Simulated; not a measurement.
The input, for the program:

```yaml
crystal:
  periodic: [false, false, false]
  atoms:
    - {symbol: In, position_ang: [0.000000, 0.000000, 0.000000]}
    - {symbol: H, position_ang: [1.030800, 1.030800, 1.030800]}
    - {symbol: H, position_ang: [-1.030800, -1.030800, 1.030800]}
    - {symbol: H, position_ang: [-1.030800, 1.030800, -1.030800]}
    - {symbol: H, position_ang: [1.030800, -1.030800, -1.030800]}
basis:
  gaussian: {orbitals: def2-SVP}
magnetization: {spin_polarized: false, initial_magnetization: 7}
correlation: {method: sc_nevpt2, electrons: outside_noble_gas, active_space: {window: {electrons: 3, orbitals: 2}, states: [{multiplicity: 2, weights: [0.5, 1]}], root: 0}}
output: {forces: true}
```

```sh
$ dft run in.yaml --threads 1 --pin off --events-out ev --progress --plain --max-ram 2393MiB
```

(1) How does this run end?

Results:

(1) Stopped by an error. The input was made wrong on purpose (far too many unpaired electrons), so the run isn't a sound calculation of what was asked.
```
974 factors; integrals over basis functions are off by at most 1.9e-7 eV
mean field evaluation 1: about -5182.0244 eV, gradient 2.0e1 eV
mean field evaluation 2: about -5182.3626 eV, gradient 2.0e1 eV
mean field evaluation 4: about -5186.5680 eV, gradient 1.2e0 eV
mean field evaluation 8: about -5186.6335 eV, gradient 2.0e-1 eV
mean field evaluation 16: about -5186.6340 eV, gradient 2.3e-4 eV
mean field evaluation 32: about -5187.8732 eV, gradient 1.1e-1 eV
mean field evaluation 64: about -5187.8644 eV, gradient 6.9e-3 eV
mean field evaluation 96: about -5187.8717 eV, gradient 9.3e-2 eV
mean field evaluation 128: about -5187.8457 eV, gradient 1.1e-1 eV
mean field evaluation 160: about -5187.8739 eV, gradient 3.6e-3 eV
mean field evaluation 192: about -5184.2672 eV, gradient 1.7e1 eV
mean field evaluation 224: about -5186.6340 eV, gradient 1.0e-2 eV
mean field evaluation 256: about -5186.3349 eV, gradient 6.2e-1 eV
mean field -5187.87385549 eV, -190.6508477220 hartree, gradient 1.2e-6 eV, S^2 15.750000; 16 other end points of the search recorded, 0 dependent functions left out
reference -5187.86438133 eV, -190.6504995531 hartree; 16, 9 occupied and 30, 37 virtual orbitals, 974 factors
Error: 3 electrons in 2 orbitals form no window around the highest filled level of the reference
```

The run behind this (5 atoms in its input) lasted 11 s of wall time on one thread of AMD EPYC. The host was shared, and the program was a development build.
